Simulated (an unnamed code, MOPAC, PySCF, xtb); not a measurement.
The molecule Ag2, closed-shell singlet (the spin of the measured ground state). No spin–orbit coupling.

Constants: fifth-degree fit in 1/R to seven points, most abundant isotopes. In def2 and cc sets the state is the lowest found near the PBE0 minimum, followed along R. The singlet is held restricted. HF and MP2 rows in def2 and cc sets belong to the determinant that coupled cluster picked by its CCSD energy.

Codes used: unnamed code (Gaussian orbitals); MOPAC for PM6 (differences of heats of formation); PySCF for 3-21G rows, LANL2DZ rows; xtb for the GFN methods. Values without a source in brackets are computed. In def2 rows elements past Kr take small-core potentials, without spin–orbit coupling.

| level | r_e (Å) | ω_e (cm⁻¹) | ω_e x_e (cm⁻¹) | B_e (cm⁻¹) | D_e (eV) |
|---|---|---|---|---|---|
| PM6 | 2.644 | 167 | 0.34 | 0.0451 | - |
| GFN1-xTB | 2.582 | 232 | 0.81 | 0.0473 | - |
| GFN2-xTB | 2.593 | 184 | 0.44 | 0.0469 | - |
| HF/3-21G | 2.701 | 147 | 0.34 | 0.0432 | - |
| HF/def2-TZVPP | 2.705 | 149 | 0.41 | 0.0431 | - |
| HF/def2-QZVPP | 2.703 | 149 | 0.40 | 0.0432 | - |
| SVWN5/def2-TZVPP | 2.483 | 208 | 0.65 | 0.0511 | 2.29 |
| PBE/def2-TZVPP | 2.567 | 182 | 0.60 | 0.0478 | 1.79 |
| BP86/LANL2DZ | 2.579 | 186 | 0.64 | 0.0474 | - |
| r2SCAN/def2-TZVPP | 2.526 | 195 | 0.61 | 0.0494 | 1.76 |
| B97M-V/def2-TZVPP | 2.586 | 173 | 0.59 | 0.0472 | 1.78 |
| B3LYP/LANL2DZ | 2.612 | 177 | 0.61 | 0.0462 | - |
| B3LYP/def2-TZVPP | 2.591 | 176 | 0.57 | 0.0470 | 1.55 |
| PBE0/def2-TZVPP | 2.570 | 181 | 0.56 | 0.0477 | 1.55 |
| BHLYP/def2-TZVPP | 2.602 | 174 | 0.52 | 0.0466 | 1.32 |
| CAM-B3LYP/def2-TZVPP | 2.563 | 187 | 0.54 | 0.0480 | 1.48 |
| wB97X-V/def2-TZVPP | 2.564 | 189 | 0.49 | 0.0480 | 1.53 |
| wB97M-V/def2-TZVPP | 2.572 | 188 | 0.49 | 0.0477 | 1.69 |
| B2PLYP/def2-TZVPP | 2.559 | 185 | 0.57 | 0.0482 | - |
| MP2/def2-TZVPP | 2.492 | 206 | 0.56 | 0.0508 | - |
| MP2/def2-QZVPP | 2.479 | 216 | 0.60 | 0.0513 | - |
| MP2/CBS(def2-TZVPP, def2-QZVPP) | 2.473 | 223 | 0.62 | 0.0516 | - |
| SCS-MP2/def2-TZVPP | 2.525 | 195 | 0.54 | 0.0494 | - |
| SCS-MP2/def2-QZVPP | 2.512 | 204 | 0.59 | 0.0500 | - |
| CCSD/def2-TZVPP | 2.564 | 181 | 0.52 | 0.0480 | 1.38 |
| CCSD/def2-QZVPP | 2.549 | 189 | 0.59 | 0.0485 | 1.45 |
| CCSD(T)/def2-TZVPP | 2.552 | 183 | 0.57 | 0.0484 | 1.55 |
| CCSD(T)/def2-QZVPP | 2.535 | 193 | 0.63 | 0.0491 | 1.65 |
| CCSD(T)/CBS(def2-TZVPP, def2-QZVPP) | 2.527 | 200 | 0.66 | 0.0494 | 1.71 |

D_e counts from each atom's lowest state at the same level, without counterpoise or zero-point energy.

Correlated levels freeze the inner cores; with def2 sets outer-core shells near the valence are correlated too. CBS: X⁻³ extrapolation of the correlation energy, Hartree–Fock from the larger set. Rows in 3-21G, LANL2DZ carry no dispersion term and start afresh at each structure; the Pople sets are all-electron and without relativity. LANL2DZ brings its own core potentials from Na on. The state that PM6 reach isn't checked.

Measured for the ground state: r_e 2.53 Å, D_0 1.648 ± 0.03 eV [compilation of Schultz, Zhao and Truhlar]. ω_e 192.4 cm-1, ω_e x_e 0.643 cm-1 [Huber and Herzberg (1979), NIST Chemistry WebBook].

The unnamed code is an electronic-structure program.
